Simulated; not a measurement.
Mulliken charges of C3H4O2, SMILES `O=C/C=C\O` from PBE/def2-TZVPP (PBE0-D4/def2-TZVP geometry).

```json
{"atom": "O1", "x (Å)": "-0.705", "y (Å)": "1.594", "z (Å)": "0.176", "charge (e)": "-0.302"}
{"atom": "C2", "x (Å)": "0.446", "y (Å)": "1.146", "z (Å)": "0.181", "charge (e)": "0.091"}
{"atom": "C3", "x (Å)": "0.749", "y (Å)": "-0.239", "z (Å)": "0.009", "charge (e)": "-0.177"}
{"atom": "C4", "x (Å)": "-0.279", "y (Å)": "-1.113", "z (Å)": "-0.170", "charge (e)": "0.090"}
{"atom": "O5", "x (Å)": "-1.534", "y (Å)": "-0.755", "z (Å)": "-0.193", "charge (e)": "-0.219"}
{"atom": "H6", "x (Å)": "1.288", "y (Å)": "1.843", "z (Å)": "0.324", "charge (e)": "0.074"}
{"atom": "H7", "x (Å)": "1.771", "y (Å)": "-0.587", "z (Å)": "0.019", "charge (e)": "0.107"}
{"atom": "H8", "x (Å)": "-0.120", "y (Å)": "-2.180", "z (Å)": "-0.307", "charge (e)": "0.115"}
{"atom": "H9", "x (Å)": "-1.527", "y (Å)": "0.245", "z (Å)": "-0.055", "charge (e)": "0.220"}
```

Task: By hand: the dipole of these point charges (1 e Å = 4.8032 D).

Result: Σ q r = (0.367, -0.393, -0.033) e Å, of length 0.539 e Å = 2.59 D.

Task: How does the dipole of the full density compare? (Best estimate.)

Result: the program gave: (0.416, -0.291, -0.016) e Å, 2.44 D; the point charges give 1.06 times that, at 12° from its direction.

Point charges leave out the atoms' own dipoles, such as those of lone pairs, and Mulliken's split depends on the basis, so the close match here is no proof of good charges.

Wall times of runs on this molecule (9 atoms): PBE0-D4/def2-TZVPP single point, 2.3 s; PBE0-D4/def2-TZVP relaxation, 21 s; PBE0-D4/def2-TZVP vibrational analysis, 84 s. They ran on 2 threads (processor not recorded). The program was a development build.
